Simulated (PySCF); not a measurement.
Gas-phase reaction: 4 (CH₃)₃SiH ⇌ 4 (CH₃)₂SiH₂ + C₄H₈ (1-butene)

Energies from PySCF (xtb for GFN2), thermal terms from the rigid-rotor harmonic-oscillator model, ideal gas at 1 bar. S°(298 K) at PBE0/def2-TZVP differs from the NASA 1993 table for C₄H₈ (1-butene) (-15 J/mol/K); whether the harmonic model or the table's entry is off was not settled. † marks an energy on the PBE0/def2-TZVP geometry and frequencies; other levels use their own. 6-31G* has spherical d functions here. All species are closed-shell singlets. The harmonic model lacks anharmonicity and excited electronic states, which grow with temperature; levels with a mode under 35 cm⁻¹ are left out. Internal rotation in (CH₃)₃SiH, (CH₃)₂SiH₂, C₄H₈ (1-butene) is treated as a harmonic vibration of one conformer, which makes the entropy rough.

ΔH° and ΔS° at 298 K: BLYP/def2-TZVP† 202 kJ, 156 J/K; GFN2-xTB 20 kJ, 141 J/K; HF/6-31G* 201 kJ, 159 J/K; PBE0/def2-TZVP 251 kJ, 156 J/K; r2SCAN/def2-TZVP† 260 kJ, 156 J/K.

Q: With the heat capacities included, give log10 K (1 bar) at 500, 1000, 1600, 2000, 2500 K from BLYP/def2-TZVP†, GFN2-xTB, HF/6-31G*, PBE0/def2-TZVP, r2SCAN/def2-TZVP†.

A: 
```json
[
 {"T (K)": "500", "BLYP/def2-TZVP†": "-13.1", "GFN2-xTB": "5.2", "HF/6-31G*": "-12.8", "PBE0/def2-TZVP": "-18.3", "r2SCAN/def2-TZVP†": "-19.1"},
 {"T (K)": "1000", "BLYP/def2-TZVP†": "-3.0", "GFN2-xTB": "6.0", "HF/6-31G*": "-2.8", "PBE0/def2-TZVP": "-5.6", "r2SCAN/def2-TZVP†": "-6.0"},
 {"T (K)": "1600", "BLYP/def2-TZVP†": "0.7", "GFN2-xTB": "6.2", "HF/6-31G*": "0.9", "PBE0/def2-TZVP": "-0.9", "r2SCAN/def2-TZVP†": "-1.2"},
 {"T (K)": "2000", "BLYP/def2-TZVP†": "1.8", "GFN2-xTB": "6.2", "HF/6-31G*": "2.0", "PBE0/def2-TZVP": "0.6", "r2SCAN/def2-TZVP†": "0.4"},
 {"T (K)": "2500", "BLYP/def2-TZVP†": "2.8", "GFN2-xTB": "6.2", "HF/6-31G*": "2.9", "PBE0/def2-TZVP": "1.7", "r2SCAN/def2-TZVP†": "1.6"}
]
```
